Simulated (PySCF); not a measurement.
How the method moves the bond dissociation enthalpies of thiazole

Structure: `c1cscn1` (C3H3NS). Atom numbers as in the mapped SMILES `[cH:1]1[cH:2][s:3][cH:4][n:5]1`. These are map numbers, not IUPAC locants.

All levels share the PBE0-D3(BJ)/def2-SVP structures and the GFN2-xTB thermal terms; only the single-point energies (PySCF) change. Values are bond dissociation enthalpies (298 K, kJ/mol).

| level | C4–H | C1–H | C2–H |
| --- | --- | --- | --- |
| HF/def2-TZVP | 361 | 366 | 379 |
| M06-L/def2-TZVP (grid 3) | 450 | 455 | 472 |
| BLYP-D3(BJ)/def2-TZVP | 450 | 462 | 483 |
| PBE0-D3(BJ)/def2-SV(P) | 452 | 459 | 483 |
| OPBE/def2-TZVP | 452 | 457 | 478 |
| PBE0-D3(BJ)/def2-TZVP | 457 | 465 | 487 |
| PBE0-D3(BJ)/ma-def2-TZVP | 457 | 465 | 487 |
| PBE0-D3(BJ)/cc-pVTZ | 458 | 466 | 488 |
| PBE0-D3(BJ)/aug-pcseg-1 | 459 | 466 | 487 |
| PBE0-D3(BJ)/def2-SVPD | 459 | 467 | 490 |
| TPSS-D3(BJ)/def2-TZVP (grid 3) | 460 | 468 | 487 |
| TPSSh-D3(BJ)/def2-TZVP (grid 3) | 462 | 471 | 490 |
| BP86-D3(BJ)/def2-TZVP | 463 | 472 | 493 |
| ωB97X-D3(BJ)/def2-TZVP | 465 | 479 | 500 |
| ωB97M-D3(BJ)/def2-TZVP (grid 3) | 469 | 482 | 504 |

Hartree-Fock leaves out electron correlation, so its bond energies come out too low, often by 100 kJ/mol or more.

The widest spread is that of C2–H: 124 kJ/mol, from 379 to 504.

Caveats: the order of C4–H and C1–H is undecided: the gaps lie inside the method's error (some 10 kJ/mol, one structure a species).

Differences come from unrounded values, so a last digit can differ from that of the printed terms.

Timing: 15 timed runs behind this (inputs of 8 atoms) needed 9.7 to 98 s of wall time each (median 53 s), on one thread of AMD EPYC 7B13. The hosts were shared with other jobs.
